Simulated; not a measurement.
Frontier orbitals of C₄H₅F (`CC1(F)C=C1`).

```
atom   x (Å)   y (Å)   z (Å)
  C1   0.315   0.947   0.834
  C2   0.015   0.136  -0.389
  F3   0.178   0.953  -1.512
  C4  -0.970  -0.938  -0.509
  C5   0.281  -1.289  -0.583
  H6  -0.360   1.804   0.898
  H7   1.339   1.327   0.798
  H8   0.197   0.340   1.731
  H9  -2.011  -1.215  -0.545
 H10   1.016  -2.065  -0.723
```

Charge 0, multiplicity 1. All single points use the PBE0-D4/def2-TZVP geometry. Basis def2-TZVPP, the Gaussian-basis code of the program.

| functional | HOMO (eV) | LUMO (eV) | gap (eV) |
| --- | --- | --- | --- |
| PBE | -6.63 | -1.33 | 5.30 |
| B97M-V | -7.04 | -0.98 | 6.06 |
| PBE0 | -8.08 | -0.25 | 7.83 |
| B3LYP | -7.87 | -0.52 | 7.35 |
| r2SCAN0 | -8.25 | -0.10 | 8.15 |
| ωB97X-V | -10.47 | 2.06 | 12.53 |
| ωB97M-V | -10.37 | 1.91 | 12.28 |
| HF | -10.87 | 3.62 | 14.49 |

From PBE to PBE0 the HOMO moves by −1.45 eV and the LUMO by +1.08 eV, and with ωB97M-V by −3.74 and +3.25 eV, so the gap grows from 5.29 to 12.28 eV with exact exchange. A positive LUMO is unbound and depends on the basis.

B3LYP here is the variant with VWN-RPA as its local correlation; programs differ in this.

Wall-clock times of runs on this molecule (10 atoms): PBE0-D4/def2-TZVPP single point, 4 s; B97M-V/def2-TZVPP single point, 14 s; wB97M-V/def2-TZVPP single point, 17 s; PBE0-D4/def2-TZVP vibrational analysis, 3.4 min. They ran on 2 threads of Arm Neoverse V1. The hosts were shared, so the times are rough. The program was a development build.
